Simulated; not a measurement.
# Smallest direct gap on the k points sampled of zinc-blende AlSb at several levels of theory

No measured value is used here.

```json
[
 {"level (code)": "LDA+SOC", "value (eV)": "1.22", "cell (Å³/atom)": "28.87"},
 {"level (code)": "PBE+SOC", "value (eV)": "1.41", "cell (Å³/atom)": "28.87"},
 {"level (code)": "revPBE", "value (eV)": "1.22", "cell (Å³/atom)": "30.71"},
 {"level (code)": "RPBE", "value (eV)": "1.73", "cell (Å³/atom)": "28.87"},
 {"level (code)": "PBE-D4", "value (eV)": "1.57", "cell (Å³/atom)": "29.02"},
 {"level (code)": "PBEsol-D3(BJ)", "value (eV)": "1.71", "cell (Å³/atom)": "28.30"},
 {"level (code)": "r²SCAN+rVV10", "value (eV)": "2.10", "cell (Å³/atom)": "29.19"},
 {"level (code)": "B3LYP (VWN-RPA form)", "value (eV)": "2.67", "cell (Å³/atom)": "28.87"},
 {"level (code)": "PBE0+SOC", "value (eV)": "2.80", "cell (Å³/atom)": "28.87"},
 {"level (code)": "r²SCANh", "value (eV)": "2.52", "cell (Å³/atom)": "29.26"},
 {"level (code)": "Hartree–Fock", "value (eV)": "8.13", "cell (Å³/atom)": "28.87"},
 {"level (code)": "G0W0@PBE0", "value (eV)": "2.87", "cell (Å³/atom)": "28.87"}
]
```

At these levels the smallest gap is indirect and lower: LDA+SOC 0.92, PBE+SOC 1.00, RPBE 1.28, PBE-D4 1.22, PBEsol-D3(BJ) 1.09, r²SCAN+rVV10 1.44, B3LYP (VWN-RPA form) 2.35, PBE0+SOC 2.14, r²SCANh 1.90, Hartree–Fock 6.56, G0W0@PBE0 2.21 eV. Computed values are for a static lattice. Spin–orbit coupling is included only where a level's name says +SOC; with heavier elements it mostly lowers gaps and can invert bands.  G0W0@PBE0: GW on a hybrid start was not checked against another program. Values are at the measured cell; revPBE at the level's own relaxed cell; PBE-D4 at the level's own equilibrium cell; PBEsol-D3(BJ) at the level's own equilibrium cell; r²SCAN+rVV10 at the level's own relaxed cell; r²SCANh at the level's own relaxed cell. Cutoffs and k meshes differ between the levels. The program's density-functional and Hartree–Fock values are scalar-relativistic unless marked +SOC, with PAW data made under PBE.

The program is an electronic-structure code.
